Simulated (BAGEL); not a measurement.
# CHP (methylidynephosphane): B3LYP/6-31G(d) (density fitting with qzvpp-jkfit, spherical functions)

What is the energy change on altering one bond length of CHP (methylidynephosphane) at B3LYP/6-31G* (density fitting with qzvpp-jkfit, spherical functions)? 

The calculation is run with BAGEL 1.2.2.

2 further runs of the same task are left out: 2 that didn't finish. Runs told in other sessions of the task aren't counted.

### 1 Starting point

CHP has 3 atoms, charge 0, and is taken as a singlet. SMILES: `C#P`. Geometry: relaxed at GFN2-xTB.

Bond lengths: C1–P2 1.547 Å, C1–H3 1.056 Å. Angles: P2–C1–H3 179.7°.

### 2 The energy at B3LYP/6-31G(d) (density fitting with qzvpp-jkfit, spherical functions)

Input file dft.json:

```json
{ "bagel": [

{
  "title": "molecule",
  "basis": "6-31gs.json",
  "df_basis": "qzvpp-jkfit",
  "angstrom": "true",
  "geometry": [
    { "atom": "C", "xyz": [   -0.137100,    0.059840,   -0.066440 ] },
    { "atom": "P", "xyz": [    1.149220,   -0.512680,    0.574210 ] },
    { "atom": "H", "xyz": [   -1.012120,    0.452840,   -0.507770 ] }
  ]
},
{ "title": "ks", "xc_func": "b3lyp" },
{ "title": "print", "file": "orbitals.molden", "orbitals": "true" }

]}
```

The basis set 6-31G* is read from a file made from the Basis Set Exchange's data (not shown).

Run with:

```console
$ BAGEL_NUM_THREADS=1 BAGEL dft.json > dft.out
```

The log of the run:

```text
* using 1 threads per process

  ===============================================================
  ===============================================================

  *** Geometry ***

  { "atom" : "C", "xyz" : [     -0.259081,      0.113081,     -0.125553 ] },
  { "atom" : "P", "xyz" : [      2.171711,     -0.968825,      1.085100 ] },
  { "atom" : "H", "xyz" : [     -1.912630,      0.855744,     -0.959546 ] },

  Number of auxiliary basis functions:      221

  Since a DF basis is specified, we compute 2- and 3-index integrals:
    o Being stored without compression. Storage requirement is 0.002 GB

  Number of basis functions:       34
  Number of electrons      :       22

    * METHOD: MOLECULE                             0.02

  *** Kohn-Sham DFT ***

    * Removing 3321 points whose weight is below 1.00e-10
    * Grid points: 41397

  === Nuclear Repulsion ===
    36.8451916375

       - DIIS with orbital gradients will be used.

  === KS iteration (b3lyp / 6-31gs.json) ===
      0       -370.83970604          0.14923558           0.03
      1       -370.89682281          0.22787618           0.03
      2       -371.18640797          0.13547877           0.02
      3       -374.29413263          0.15570865           0.02
      4       -378.93290104          0.08140821           0.02
      5       -379.28329554          0.07351661           0.02
      6       -379.19280037          0.07680898           0.02
      7       -379.25494835          0.07641892           0.02
      8       -379.94823159          0.02044638           0.02
      9       -379.98855751          0.00419238           0.02
     10       -379.99074951          0.00043162           0.02
     11       -379.99077845          0.00003901           0.02
     12       -379.99077861          0.00001080           0.03
     13       -379.99077862          0.00000079           0.02
     14       -379.99077862          0.00000010           0.02
     15       -379.99077862          0.00000001           0.02
     16       -379.99077862          0.00000000           0.02
    * SCF iteration converged.

    * Permanent dipole moment:
           (    0.232215,    -0.105040,     0.118288) a.u.

    * METHOD: KS                                   0.48

    * METHOD: PRINT                                0.00

  ===============================================================
```

It took 0.66 s on 1 thread of AMD EPYC 9B45 (Zen 5), shared host.

### 3 The distorted shape, same level

Input file job.json:

```json
{ "bagel": [

{
  "title": "molecule",
  "basis": "6-31gs.json",
  "df_basis": "qzvpp-jkfit",
  "angstrom": "true",
  "geometry": [
    { "atom": "C", "xyz": [      -1.166173,       0.517863,      -0.578968 ] },
    { "atom": "P", "xyz": [       1.149220,      -0.512680,       0.574210 ] },
    { "atom": "H", "xyz": [      -2.041193,       0.910863,      -1.020298 ] }
  ]
},

{ "title": "ks", "xc_func": "b3lyp" },

{ "title": "print", "file": "orbitals.molden", "orbitals": "true" }

]}
```

The basis set 6-31G* is read from a file made from the Basis Set Exchange's data (not shown).

Run with:

```console
$ BAGEL_NUM_THREADS=1 BAGEL job.json > job.out
```

The log of the run:

```text
* using 1 threads per process

  ===============================================================
  ===============================================================

  *** Geometry ***

  { "atom" : "C", "xyz" : [     -2.203748,      0.978619,     -1.094091 ] },
  { "atom" : "P", "xyz" : [      2.171711,     -0.968825,      1.085100 ] },
  { "atom" : "H", "xyz" : [     -3.857296,      1.721282,     -1.928084 ] },

  Number of auxiliary basis functions:      221

  Since a DF basis is specified, we compute 2- and 3-index integrals:
    o Being stored without compression. Storage requirement is 0.002 GB

  Number of basis functions:       34
  Number of electrons      :       22

    * METHOD: MOLECULE                             0.02

  *** Kohn-Sham DFT ***

    * Removing 2532 points whose weight is below 1.00e-10
    * Grid points: 42186

  === Nuclear Repulsion ===
    22.1785506262

       - DIIS with orbital gradients will be used.

  === KS iteration (b3lyp / 6-31gs.json) ===
      0       -366.06174267          0.05772784           0.04
      1       -366.17792774          0.14672092           0.03
      2       -366.64031988          0.09751195           0.03
      3       -371.16811380          0.11537415           0.03
      4       -375.07515243          0.12079039           0.02
      5       -374.90239060          0.12546860           0.02
      6       -375.83222396          0.10649903           0.02
      7       -376.58038746          0.09127000           0.02
      8       -369.96658878          0.08995500           0.02
      9       -376.48960579          0.09459746           0.02
     10       -376.43485352          0.09397089           0.02
     11       -376.66430479          0.09126904           0.02
     12       -376.26084075          0.10191166           0.02
     13       -376.73545682          0.10018130           0.02
     14       -369.65484704          0.09417672           0.02
     15       -376.37885280          0.10059292           0.02
     16       -377.81838465          0.08917539           0.02
     17       -377.68867991          0.08132381           0.03
     18       -379.31778278          0.06320661           0.02
     19       -379.32829381          0.06229080           0.02
     20       -379.26809820          0.05172539           0.02
     21       -379.39443833          0.04335759           0.02
     22       -379.34946602          0.05981549           0.02
     23       -379.26630621          0.06624521           0.02
     24       -378.92276752          0.08562318           0.02
     25       -379.07564277          0.07853177           0.02
     26       -379.08067624          0.07828653           0.02
     27       -379.04351633          0.06307503           0.02
     28       -379.45648501          0.03811212           0.02
     29       -378.76581510          0.09011010           0.02
     30       -378.52786834          0.09453227           0.02
     31       -378.58377655          0.09365993           0.02
     32       -378.48065570          0.09487421           0.02
     33       -378.19268879          0.09793788           0.03
     34       -378.51028964          0.09515841           0.02
     35       -379.50446330          0.03804947           0.02
     36       -378.78777508          0.08879572           0.02
     37       -378.36712314          0.09699041           0.02
     38       -379.22812721          0.06913711           0.02
     39       -379.26994670          0.06575899           0.02
     40       -379.61018646          0.02503597           0.02
     41       -379.67902004          0.00701995           0.02
     42       -379.68402050          0.00033718           0.02
     43       -379.68402102          0.00037215           0.02
     44       -379.68403317          0.00011658           0.02
     45       -379.68403455          0.00000419           0.02
     46       -379.68403455          0.00000113           0.02
     47       -379.68403455          0.00000020           0.02
     48       -379.68403455          0.00000003           0.02
     49       -379.68403455          0.00000001           0.02
    * SCF iteration converged.

    * Permanent dipole moment:
           (    0.470160,    -0.211488,     0.237642) a.u.

    * METHOD: KS                                   1.31

    * METHOD: PRINT                                0.00

  ===============================================================
```

It took 1.5 s on 1 thread of AMD EPYC 9B45 (Zen 5), shared host.

### 4 Outcome

Level: B3LYP/6-31G* (density fitting with qzvpp-jkfit, spherical functions).

| quantity | value |
| --- | --- |
| first shape: total energy | -379.99078 Eh |
| first shape: dipole moment | 0.71 D |
| first shape: HOMO energy | -7.69 eV |
| first shape: LUMO energy | -1.30 eV |
| first shape: HOMO–LUMO gap | 6.39 eV |
| distorted shape: total energy | -379.68403 Eh |
| distorted shape: dipole moment | 1.44 D |
| distorted shape: HOMO energy | -5.83 eV |
| distorted shape: LUMO energy | -4.03 eV |
| distorted shape: HOMO–LUMO gap | 1.80 eV |
| energy change with the C1–P2 bond stretched from 1.547 to 2.784 Å | 8.347 eV |

What this shows: One bond (distorted shape) is far stretched, which a spin-restricted single reference describes badly; a broken-symmetry solution may lie lower. With the C1–P2 bond stretched from 1.547 to 2.784 Å the energy rises by 8.35 eV (805 kJ/mol). The first shape isn't relaxed at this level, so the change isn't measured from a minimum. A restricted reference can't describe the breaking bond well at this length.
